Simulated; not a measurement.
Input file for the program: R-wB97M-V/def2-TZVPPD on CH2O2 (SMILES O=CO) with ghost functions, monomers drawn apart or pushed together. Files ending in .json are basis or fitting sets from the Basis Set Exchange.

Input:
```yaml
crystal:
  periodic: [false, false, false]
  atoms:
    - {symbol: O, position_ang: [1.31973484, -0.09901932, 4.70134937]}
    - {symbol: C, position_ang: [0.30324849, 0.28250627, 5.23280458]}
    - {symbol: O, position_ang: [-0.88134251, 0.38864516, 4.65800984]}
    - {symbol: H, position_ang: [0.25860103, 0.59237091, 6.28774098]}
    - {symbol: H, position_ang: [-0.80669317, 0.08304061, 3.68557464]}
basis:
  gaussian:
    orbitals: def2-TZVPPD.json
    ghost_atoms:
      - {symbol: C, position_ang: [0.19514320, 0.64616053, 0.15493860]}
      - {symbol: N, position_ang: [-0.56010423, -0.44249955, 0.79306772]}
      - {symbol: H, position_ang: [0.98551637, 0.95849630, 0.83591643]}
      - {symbol: H, position_ang: [-0.46975874, 1.49362859, -0.01173294]}
      - {symbol: H, position_ang: [0.64670163, 0.36390524, -0.80059178]}
      - {symbol: H, position_ang: [0.05626637, -1.22401419, 0.99038360]}
      - {symbol: H, position_ang: [-1.30299013, -0.77823828, 0.19093149]}
hamiltonian:
  xc: {name: wB97M-V}
scf: {lower_state_search: off}
```

**Question.** Give the final energy of this run.

**Answer.** -189.7889 hartree.

**Question.** How many basis functions does it have, and what does it roughly cost on one machine?

**Answer.** 310 functions; roughly 10 core-seconds.
